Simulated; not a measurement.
**How the surface energy of the (110) face of grey tin (α-Sn) moves with the method**

No measured value is used here.

```tsv
level (code)	value (J/m²)
LDA	0.98
PBE	0.77
PBEsol	0.90
```

Computed faces are unreconstructed and unbuckled: the two atoms of each layer stay at one height, though buckling can lower the energy of such a face. Each level is taken at its own relaxed cell. The program's density-functional and Hartree–Fock values are scalar-relativistic unless marked +SOC, with PAW data made under PBE.

The program is a quantum-chemistry and plane-wave code.
